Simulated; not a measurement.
# Li₂− (doublet): from Hartree-Fock to the top rungs at distance Li1–Li2 = 6.833 Å, aug-cc-pVTZ

The task here is to estimate one member of a computed series from the others.

Computed with an electronic-structure code, Gaussian basis. Level: aug-cc-pVTZ, core rule «outside noble gas», up to 2 orbitals frozen.

To be run: UHF; CCSD(T) on ROHF; CCSD(T) on UHF; BCCD(T) on ROHF; CCSDT on ROHF; CCSDT on UHF; Full CI.

44 further runs of the same task are left out: 27 for a known fault of the program, 16 that didn't finish, 1 set aside as unsound or not needed.

## The system

The geometry derives from a PBE0/def2-TZVPD stationary point (not a proven minimum). One bond is set to the value named and the two fragments are kept rigid.

2 atoms, charge -1, spin multiplicity 2.

Atoms are counted from 1 here; the program's logs count them from 0.

No contacts short enough for the rule that draws bonds.

The first run:

File in.yaml:

```yaml
crystal:
  periodic: [false, false, false]
  atoms:
    - {symbol: Li, position_ang: [0.000000, 0.000000, 0.000000]}
    - {symbol: Li, position_ang: [0.000000, 0.000000, 6.833000]}
basis:
  gaussian: {orbitals: aug-cc-pVTZ}
total_charge: -1
magnetization: {spin_polarized: true, initial_magnetization: 1}
hamiltonian: {xc: hf}
output: {orbitals: {seedname: orbitals}}
```

Run with:

```bash
$ dft run in.yaml --threads 1 --pin off --events-out ev --progress --plain --max-ram 2393MiB
```

Among the steps run: UHF; CCSD(T) on ROHF; CCSD(T) on UHF; BCCD(T) on ROHF; CCSDT on ROHF; CCSDT on UHF; Full CI.

One table of the session follows, with a row left open; its other results are not shown here.

| method | from FCI (meV) |
| --- | --- |
| UHF | +668.8 |
| RMP2 | +346.7 |
| UMP2 | +399.4 |
| RCCSD | +46.8 |
| UCCSD | ? |
| RCCSD(T) | +13.9 |
| UCCSD(T) | +7.5 |
| BCCD(T) | +13.5 |
| RCCSDT | 0.0 |
| UCCSDT | -0.2 |
| FCI | 0 |

Q: Estimate the row for UCCSD from the others.

As computed: from FCI (meV): +17.6. In the column «from FCI (meV)» it lies between RCCSD(T) (+13.9) and RCCSD (+46.8).

Left out of the table: ROHF (another determinant or state than the rows shown).

The program flags RCCSD(T), BCCD(T), RCCSDT as in doubt (see the logs), so those rows may rest on another solution; read them beside their warnings.

Limits of these values: The determinant is far from a pure spin state, so its energy mixes those of several spin states (harmless only where they are near-degenerate, as at dissociation). The report flags that the cluster equations may have other roots. The yardstick is full CI for this spin, exact in this basis with these frozen cores. The program flags RCCSD(T), BCCD(T), RCCSDT as in doubt, so those rows may rest on another solution; read them beside their warnings. Levels on UHF freeze UHF's core orbitals, full CI those of ROHF, so the U rows can settle a little off it for that reason alone. Restricted and unrestricted rows rest on different reference determinants; where their highest levels disagree by more than a few hundredths of an eV, they describe different states and don't form one ladder. Warnings in the runs' records: other roots.

Timing: 7 timed runs behind this (inputs of 2 atoms) took 1.4 s to 2.5 min of wall time each (median 35 s), on one thread of Arm Neoverse V1. Among them: BCCD(T)/aug-cc-pVTZ, 35 s; CCSD(T)/aug-cc-pVTZ (2 runs), 34 to 45 s each; CCSDT/aug-cc-pVTZ (2 runs), 2.1 to 2.5 min each. Each time covers all that its run computed. The hosts were shared, and the program was a development build.
